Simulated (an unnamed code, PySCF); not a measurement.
Stretching the O2–H6 bond in CH4O (SMILES CO) (multiplicity 1 held, fragments rigid). Energies count from the point at 0.962 Å.
Geometry at that point (charge 0, multiplicity 1):
```xyz
6

C     -0.62976     0.15474     0.15037
O      0.67884    -0.24766    -0.22921
H     -0.79856     0.05002     1.22796
H     -1.32461    -0.50222    -0.37089
H     -0.84623     1.18810    -0.14287
H      1.31723     0.31692     0.21730
```

Restricted levels (R-, RO-) in cc, def2 and unpolarised 6-31G sets keep to the state of the molecule at rest. Unrestricted levels (U-) break spin symmetry where that is lower. Curves can end on different states.

Correlated levels freeze the cores. Rows in 6-31G* carry no dispersion term and start afresh at each structure (6-31G* with six Cartesian d functions).

The values were computed with the unnamed code with Gaussian orbitals; PySCF for 6-31G* rows.

Problem. One of these levels gives 109.79 kcal/mol for the energy at R = 3.079 Å. Which one is it?
A) R-MP2/cc-pVTZ
B) U-CCSD/cc-pVTZ
C) R-r2SCAN/cc-pVTZ
D) U-HF/6-31G*

Solution. B, U-CCSD/cc-pVTZ. The others give 73.38 (U-HF/6-31G*), 149.46 (R-r2SCAN/cc-pVTZ), 134.17 (R-MP2/cc-pVTZ)

Doubts at one or more of the structures used: a spin-contaminated determinant (U-HF/6-31G*, U-CCSD/cc-pVTZ); a restricted determinant that unrestricted orbitals would lower (R-r2SCAN/cc-pVTZ, R-MP2/cc-pVTZ).
